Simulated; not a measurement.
Gas-phase enthalpy of formation at 298 K, by the atomisation route, of COC(C)OC (SMILES; C4H10O2). Each molecule is optimised on its own at B3LYP-D3(BJ)/def2-TZVP, one conformer each, not searched for the lowest. Correlated levels leave the core frozen unless marked. Open shells are spin-unrestricted. Spin-orbit coupling is left out. No relativistic terms. CBS marks a two-point X^-3 extrapolation of the correlation energy; Hartree-Fock from the larger set. Thermal terms are rigid-rotor harmonic-oscillator values from B3LYP-D3(BJ) frequencies at 298.15 K and 1 atm. 1 Eh = 627.5095 kcal/mol.

| species | count | E, CCSD(T)/CBS(cc-pVTZ,cc-pVQZ) (Eh) | E, PBE/def2-TZVPD (Eh) | measured ΔHf at 0 K (kcal/mol) | H(298) - H(0) of the element (kcal/mol) |
|---|---|---|---|---|---|
| COC(C)OC | 1 | -308.53134 | -308.60899 | - | - |
| C atom | 4 | -37.78949 | -37.79605 | 169.98 | 0.25 |
| H atom | 10 | -0.49995 | -0.49962 | 51.63 | 1.01 |
| O atom | 2 | -75.00383 | -75.01069 | 58.99 | 1.04 |

Molecule: zero-point energy 88.07, H(298) - H(0) 5.57 kcal/mol. The route leaves out scalar relativity and anharmonic zero-point terms, the atoms' spin-orbit terms, and in the frozen-core level the core correlation. Atomic data: G2/97 table in ASE.

Measured: -93.1 kcal/mol (CRC Handbook, as tabulated in the package chemicals). This is an older compilation, not checked against later work.

### Question
Work out De, D0 and ΔHf at 0 and 298 K at both levels, and their errors against the measured value.

### Answer

The atoms' values sum to 1314.20 (0 K) and 13.18 (thermal), in kcal/mol.
- CCSD(T)/CBS(cc-pVTZ,cc-pVQZ): De = 1484.83; D0 = 1484.83 - 88.07 = 1396.76; ΔHf(0 K) = 1314.20 - 1396.76 = -82.56; ΔHf(298 K) = -82.56 + 5.57 - 13.18 = -90.17; error +2.9.
- PBE/def2-TZVPD: De = 1510.55; D0 = 1510.55 - 88.07 = 1422.48; ΔHf(0 K) = 1314.20 - 1422.48 = -108.28; ΔHf(298 K) = -108.28 + 5.57 - 13.18 = -115.89; error -22.8.
